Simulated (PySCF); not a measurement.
**C4H11N: core ionisation energies**

Compound: butylamine, C4H11N.
Atom-mapped SMILES: `[CH3:1][CH2:2][CH2:3][CH2:4][NH2:5]`

Theory: delta-SCF UKS SCAN, pcX-2 on the ionised atom, pcseg-1 elsewhere, spin-free X2C (PySCF). These are vertical core ionisation energies against the vacuum level, from separate self-consistent calculations with and without the core hole.

List the computed XPS lines with their assignment.

| atom(s) | bonded to | level | binding energy (eV) | above the level's lowest (eV) | count |
| --- | --- | --- | --- | --- | --- |
| C1 | C and 3 H | C 1s | 290.51 | +0.19 | 1 |
| C2 | 2 C and 2 H | C 1s | 290.50 | +0.18 | 1 |
| C3 | 2 C and 2 H | C 1s | 290.32 | 0.00 | 1 |
| C4 | N, C and 2 H | C 1s | 291.22 | +0.90 | 1 |
| N5 | C and 2 H | N 1s | 404.89 | 0.00 | 1 |

Lowest listed C 1s: C3, bonded to 2 C and 2 H. Highest, 0.90 eV above it: C4, bonded to N, C and 2 H. The values 290.50 and 290.51 eV lie too close for their order to be trusted.

Express the binding energy of C 1s of C2 in atomic units and per mole.

290.50 eV = 10.6757 Eh = 28029 kJ/mol.

Geometry: PBE0-D3(BJ)/def2-SVP, one conformer, isolated molecule.

The run took 38 s on an Arm Neoverse V1 with one thread (shared host).

Conformer computed: `[CH3:1][CH2:2][CH2:3][CH2:4][NH2:5]`: C1–C2–C3–C4 179°, C2–C3–C4–N5 178°, H–N5–C4–C3 64°, H–N5–C4–C3 -179°.
